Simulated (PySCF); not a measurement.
Rows and methods have been separated. Pair them.

Compound: N-methylpyrrole, C₅H₇N.
InChI=1S/C5H7N/c1-6-4-2-3-5-6/h2-5H,1H3

The closed-shell ground state was solved 7 times with PySCF (density fitting, gas phase), always in the pcSseg-1 basis (137 functions), with these functionals: BHandHLYP, CAM-B3LYP, HF, LC-wPBE, PBE, PBE0 and wB97X-D. Geometry: PBE0-D3(BJ)/def2-SVP; no solvent, vibrations or thermal averaging.

```tsv
row	total energy (Eh)	HOMO (eV)	LUMO (eV)	dipole (D)
P	-249.1530	-6.02	0.97	2.28
Q	-249.1321	-5.00	0.02	2.25
R	-249.3631	-7.84	2.74	2.31
S	-249.2883	-6.84	1.99	2.25
T	-247.7975	-7.99	4.20	2.26
U	-249.2841	-8.63	3.18	2.35
V	-249.3151	-7.27	2.07	2.27
```

Task: Which functional belongs to which row?

Result: P = PBE0, Q = PBE, R = wB97X-D, S = BHandHLYP, T = HF, U = LC-wPBE, V = CAM-B3LYP. By rising HOMO–LUMO gap: PBE (GGA) 5.02 eV; PBE0 (global hybrid, 25 % exact exchange) 6.99 eV; BHandHLYP (global hybrid, 50 % exact exchange) 8.83 eV; CAM-B3LYP (range-separated hybrid) 9.34 eV; wB97X-D (range-separated hybrid) 10.58 eV; LC-wPBE (range-separated hybrid) 11.81 eV; HF (all exact exchange) 12.19 eV. Total energies of different functionals aren't bounds to one another; each is stationary for its own functional.

The pairwise dispersion term of wB97X-D wasn't added to the energies; at a given geometry it leaves orbitals and properties as they are.

Wall times with 13 atoms in the input: HF/pcSseg-1 NMR shielding, 4.5 s; BHandHLYP/pcSseg-1 NMR shielding, 10 s; wB97X-D/pcSseg-1 NMR shielding, 13 s; CAM-B3LYP/pcSseg-1 NMR shielding, 14 s; PBE0/pcSseg-1 NMR shielding, 16 s; PBE/pcSseg-1 NMR shielding, 17 s; LC-wPBE/pcSseg-1 NMR shielding, 18 s. They ran on one thread (processor not recorded). This isn't a like-for-like benchmark.
